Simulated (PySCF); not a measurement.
**Si2H4Cl (SMILES [SiH2][SiH2]Cl): UHF/cc-pV(T+d)Z**

What is the vertical ionisation energy of Si2H4Cl at UHF/cc-pV(T+d)Z? Input form: a Python script.

Program for the calculation: PySCF 2.14.0.

### Step 1. Starting point

The species is Si2H4Cl (7 atoms), meant as a doublet with charge 0. SMILES: `[SiH2][SiH2]Cl`. The shape is that of a PBE0-D4/def2-TZVP optimisation. This is one conformer, not always the lowest.

Bond lengths: Si1–Si2 2.324 Å, Si2–Cl3 2.062 Å, Si1–H4 1.487 Å, Si1–H5 1.489 Å, Si2–H6 1.484 Å, Si2–H7 1.486 Å. Angles: Si1–Si2–Cl3 108.2°, Si1–Si2–H6 110.2°, Si1–Si2–H7 113.9°, Cl3–Si2–H6 108.4°, Cl3–Si2–H7 107.1°, Si2–Si1–H4 113.9°, Si2–Si1–H5 113.5°, H6–Si2–H7 108.9°, H4–Si1–H5 110.7°.

### Step 2. A single-point energy at UHF/cc-pV(T+d)Z

Input file calc.py:

```python
from pyscf import gto, scf

mol = gto.Mole()
mol.atom = '''
Si  -1.304600   0.197100  -0.490100
Si   0.776300  -0.077600   0.507200
Cl   0.893700  -2.004700   1.231800
H   -1.568700  -0.750400  -1.605500
H   -1.580900   1.597700  -0.913100
H    0.925300   0.861100   1.647000
H    1.920200   0.108800  -0.423000
'''
mol.basis = 'cc-pv(t+d)z'
mol.spin = 1
mol.max_memory = 1860
mol.charge = 0
mol.verbose = 3
mol.build()

myscf = scf.UHF(mol)
myscf.conv_tol = 1e-10
myscf.kernel()
if not myscf.converged:
    myscf = myscf.newton().run(myscf.mo_coeff, myscf.mo_occ)

e_final = myscf.e_tot
print('E(%s) = %.9f' % ('HF', e_final))
```

Started as:

```sh
$ OMP_NUM_THREADS=1 python calc.py
```

The log of the run:

```text
converged SCF energy = -1039.75632913546  <S^2> = 0.75970627  2S+1 = 2.0096828
E(HF) = -1039.756329135
```

Run time: 19 s. Hardware: 1 thread of Arm Neoverse V2, shared host; peak memory 0.99 GiB.

### Step 3. The singlet cation

Input file calc.py:

```python
from pyscf import gto, scf

mol = gto.Mole()
mol.atom = '''
Si  -1.304600   0.197100  -0.490100
Si   0.776300  -0.077600   0.507200
Cl   0.893700  -2.004700   1.231800
H   -1.568700  -0.750400  -1.605500
H   -1.580900   1.597700  -0.913100
H    0.925300   0.861100   1.647000
H    1.920200   0.108800  -0.423000
'''
mol.verbose = 3
mol.spin = 0
mol.charge = 1
mol.basis = 'cc-pv(t+d)z'
mol.max_memory = 1860
mol.build()

calc0 = scf.RHF(mol)
calc0.conv_tol = 1e-10
calc0.kernel()
if not calc0.converged:
    calc0 = calc0.newton().run(calc0.mo_coeff, calc0.mo_occ)

e_final = calc0.e_tot
print('E = %.10f Eh' % e_final)
```

Started as:

```sh
$ OMP_NUM_THREADS=1 python calc.py
```

The log of the run:

```text
converged SCF energy = -1039.45756133407
E = -1039.4575613341 Eh
```

It took 11 s on 1 thread of Arm Neoverse V2, shared host; peak memory 1 GiB.

### Step 4. Outcome

At UHF/cc-pV(T+d)Z:

| quantity | value |
| --- | --- |
| doublet Si2H4Cl: total energy | -1039.75633 Eh |
| doublet Si2H4Cl: dipole moment | 1.47 D |
| doublet Si2H4Cl: HOMO energy (highest over α and β) | -9.11 eV |
| doublet Si2H4Cl: LUMO energy (lowest over α and β) | 0.78 eV |
| doublet Si2H4Cl: ⟨S²⟩ | 0.760 |
| singlet cation: total energy | -1039.45756 Eh |
| singlet cation: HOMO energy | -16.55 eV |
| singlet cation: LUMO energy | -7.16 eV |
| singlet cation: HOMO–LUMO gap | 9.39 eV |
| vertical ionisation energy (to the singlet cation) | 8.130 eV |

Removing an electron at fixed nuclei costs 8.13 eV (187 kcal/mol). Only the singlet of the ionised species was computed; a triplet could lie lower. Mulliken charges (singlet cation) run from -0.18 on Cl3 to +0.58 on Si1.
